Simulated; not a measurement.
Input (B2PLYP/def2-TZVPD):

Input:
```yaml
crystal:
  periodic: [false, false, false]
  atoms:
    - {symbol: C, position_ang: [-0.04566875, -0.39730660, 0.75842068]}
    - {symbol: N, position_ang: [-0.06068296, 0.82151507, 0.08928388]}
    - {symbol: C, position_ang: [-0.09709549, -0.43786549, -0.70192434]}
    - {symbol: H, position_ang: [0.80979662, 1.34633935, 0.06235923]}
    - {symbol: H, position_ang: [-1.03269690, -0.61561274, -1.21833865]}
    - {symbol: H, position_ang: [0.71084104, -0.74816657, 1.44822405]}
    - {symbol: H, position_ang: [0.79342538, -0.72213289, -1.25620991]}
basis:
  gaussian:
    orbitals: def2-TZVPD
hamiltonian:
  xc: {name: B2PLYP}
magnetization: {spin_polarized: true, initial_magnetization: 1}
correlation: {electrons: outside_noble_gas}
```

End of the output:

```
integrals: 0.15 GiB planned
1010 factors; integrals over basis functions are off by at most 1.3e-3 eV
mean field: 0.69 GiB planned
mean field evaluation 1: about -3615.9871 eV, gradient 2.7e1 eV
mean field evaluation 2: about -3616.0201 eV, gradient 2.7e1 eV
mean field evaluation 4: about -3619.3649 eV, gradient 3.3e0 eV
mean field evaluation 8: about -3619.4183 eV, gradient 3.6e-1 eV
mean field evaluation 16: about -3619.4207 eV, gradient 7.1e-4 eV
mean field -3619.42066154 eV, -133.0112559801 hartree, gradient 5.1e-6 eV, S^2 0.755907; 0 other end points of the search recorded, 0 dependent functions left out
3 core orbitals not correlated
reference -3619.42080366 eV, -133.0112612031 hartree; 9, 8 occupied and 135, 136 virtual orbitals, 1010 factors
second order -16.83041633 eV of doubles, -0.00000000 eV of singles
Total energy: -3623.96501607 eV, -133.1782579290 hartree
```

It need not be the lowest isomer of its formula.
